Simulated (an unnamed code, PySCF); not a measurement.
Species: CHO, charge 0, multiplicity 2. It need not be the lowest isomer of its formula. SMILES: [CH-]=[O+]
Geometry: optimised at B3LYP-D3(BJ)/def2-TZVP (unnamed code).


Wanted: enthalpy of formation at 298 K (from the atomisation energy, B3LYP-D3(BJ)/def2-TZVP harmonic zero-point and thermal terms from PySCF, and the atoms' enthalpies of formation in the G2/97 table; no spin-orbit terms, and no core term in the frozen-core levels), in kcal/mol. Cores are frozen in the correlated levels unless marked. UHF or UKS for open shells. No spin-orbit coupling. Non-relativistic. The coupled-cluster limit lacks core correlation, which all-electron functionals hold. CBS(X,Y): correlation extrapolated as X^-3; Hartree-Fock from the larger set.

```json
[
 {"level": "HF/def2-TZVPPD", "program": "unnamed code", "enthalpy of formation at 298 K (kcal/mol)": "106.5"},
 {"level": "revPBE-D3(BJ)/def2-TZVPD", "program": "unnamed code + dftd3", "enthalpy of formation at 298 K (kcal/mol)": "3.8"},
 {"level": "revPBE/def2-TZVPD", "program": "unnamed code", "enthalpy of formation at 298 K (kcal/mol)": "5.1"},
 {"level": "TPSS-D4/def2-TZVPD", "program": "PySCF + dftd4", "enthalpy of formation at 298 K (kcal/mol)": "6.0"},
 {"level": "M06-L-D4/def2-TZVPD", "program": "PySCF + dftd4", "enthalpy of formation at 298 K (kcal/mol)": "8.6"},
 {"level": "PBE0-D4/def2-TZVP", "program": "unnamed code + dftd4", "enthalpy of formation at 298 K (kcal/mol)": "8.3"},
 {"level": "TPSSh-D4/def2-TZVPD", "program": "PySCF + dftd4", "enthalpy of formation at 298 K (kcal/mol)": "10.6"},
 {"level": "r2SCAN0/def2-TZVPD", "program": "unnamed code", "enthalpy of formation at 298 K (kcal/mol)": "18.2"},
 {"level": "wB97X-V/def2-TZVPD", "program": "unnamed code", "enthalpy of formation at 298 K (kcal/mol)": "9.6"},
 {"level": "B2GP-PLYP-D3(BJ)/def2-TZVPD", "program": "unnamed code + dftd3", "enthalpy of formation at 298 K (kcal/mol)": "12.5"},
 {"level": "MP2/STO-3G", "program": "unnamed code", "enthalpy of formation at 298 K (kcal/mol)": "65.9"},
 {"level": "MP2/def2-QZVPPD", "program": "unnamed code", "enthalpy of formation at 298 K (kcal/mol)": "2.7"},
 {"level": "SCS-MP2/def2-SVPD", "program": "unnamed code", "enthalpy of formation at 298 K (kcal/mol)": "16.9"},
 {"level": "CCSD(T)/CBS(cc-pVTZ,cc-pVQZ)", "program": "unnamed code", "enthalpy of formation at 298 K (kcal/mol)": "11.0"},
 {"level": "CCSD(T)/CBS(aug-cc-pVTZ,aug-cc-pVQZ)", "program": "unnamed code", "enthalpy of formation at 298 K (kcal/mol)": "10.7"}
]
```
